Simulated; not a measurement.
**hcp Os: vacancy formation energy by level of theory**

No measured value is used here.

```json
[
 {"level (code)": "LDA", "value (eV)": "3.41"},
 {"level (code)": "PBE", "value (eV)": "3.10"},
 {"level (code)": "PBEsol", "value (eV)": "3.40"},
 {"level (code)": "r²SCAN", "value (eV)": "3.18"}
]
```

Density-functional levels without +SOC have no spin–orbit coupling. Sites in the supercell: LDA 36, PBE 36, PBEsol 36, r²SCAN 36. Each level is taken at its own relaxed cell. The program's density-functional and Hartree–Fock values are scalar-relativistic unless marked +SOC, with PAW data made under PBE.

The program is a first-principles code.
